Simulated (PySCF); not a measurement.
Bonds (- single, = double, # triple, : aromatic): C1-C2, C2-C3, C3-C4, C4-S5. C1 carries H6, H7, H8; C2 carries H9, H10; C3 carries H11, H12; C4 carries H13, H14; S5 carries H15.

GIAO shifts from PySCF 2.14.0 with density-fitted response routines on PBE0-D3(BJ)/def2-TZVP geometries (one conformer, non-relativistic, equivalent nuclei averaged), against TMS at the same level and in the same medium; PCM means IEF-PCM chloroform.

Measured (solution, not stated per compound (mostly CDCl3 or CCl4); Pretsch, Buehlmann, Badertscher, Structure Determination of Organic Compounds, 4th ed. (2009)): H13/H14 2.52, H11/H12 1.59, H9/H10 1.43, H6/H7/H8 0.92 ppm.

Which unscaled values do B97-2/pcSseg-2, gas; WP04/pcSseg-2, PCM; wB97X-D/pcSseg-2, PCM give, and how close are they?

## Answers


```
   atoms  measured  B97-2/pcSseg-2, gas  WP04/pcSseg-2, PCM  wB97X-D/pcSseg-2, PCM
 H13/H14      2.52                 2.32                2.34                   2.32
 H11/H12      1.59                 1.49                1.47                   1.46
  H9/H10      1.43                 1.28                1.26                   1.27
H6/H7/H8      0.92                 0.99                0.95                   0.96
```

Mean absolute error for ¹H: B97-2/pcSseg-2, gas 0.13, WP04/pcSseg-2, PCM 0.13, wB97X-D/pcSseg-2, PCM 0.13 ppm.

Wall times with 15 atoms in the input: B97-2/pcSseg-2 NMR shielding, 41 s; WP04/pcSseg-2 NMR shielding, 45 s; wB97X-D/pcSseg-2 NMR shielding, 59 s. They ran on one thread of Arm Neoverse V1. The times give a sense of scale, and aren't a controlled comparison. The hosts were shared, so the times are rough.
